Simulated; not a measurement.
Reactions of `C#CC(C)F`.

Gas-phase electronic energies from the program, PBE0-D4/def2-TZVP geometries. CCSD(T)/CBS is the MP2 limit (def2-TZVPP, def2-QZVPP) plus CCSD(T) − MP2 in def2-TZVPP, frozen cores. This one scheme is used for every species. Functionals use def2-TZVPP. Each species was taken in one conformer, which may not be the lowest.

```tsv
reaction	B2PLYP (kcal/mol)	ωB97X-V (kcal/mol)	MP2/CBS(def2) (kcal/mol)
`C#CC(C)F` + CH₃OH → `C#CC(C)OC` + H–F	-2.5	-2.7	-7.0
`C#CC(C)F` + H₂ → `C#CCC` + H–F	-23.7	-22.2	-26.8
`C#CC(C)F` + H₂O → `CC(O)F` + `C#C`	2.3	1.5	5.1
`C#CC(C)F` + `OCF` → `CC(F)OCF` + `C#C`	1.7	0.4	2.7
`C#CC(C)F` → `CC#CCF`	-2.5	-1.8	-1.3
`C#CC(C)F` + CH₃SH → `C#CSC` + `CCF`	0.0	1.1	-0.2
`C#CC(C)F` + `CCO` → `C#COCC` + `CCF`	12.0	11.5	14.5
`C#CC(C)F` → `CC1=CC1F`	8.9	4.1	8.3
`C#CC(C)F` → `C#CC` + `[CH]F`	87.6	89.3	94.8
`C#CC(C)F` → `C#CCCF`	0.7	0.6	0.6
```

Problem. Give the CCSD(T)/CBS values in the same order. (Estimate.)

Solution. The program gave: -5.2, -25.3, 3.4, 1.2, -0.9, 1.0, 14.0, 9.0, 88.2, 0.6 kcal/mol.

Largest T1 diagnostic: 0.018, for `[CH]F`.

Wall-clock times of runs on species here (2 to 14 atoms): PBE0-D4/def2-TZVPP single point (21 runs), 0.05 to 10 s each; PBE0-D4/def2-TZVP vibrational analysis (19 runs), 0.15 s to 4.5 min each. They ran on 2 to 4 threads of various Arm Neoverse and Intel Xeon processors (where recorded). Some hosts were shared, and the program was a development build.
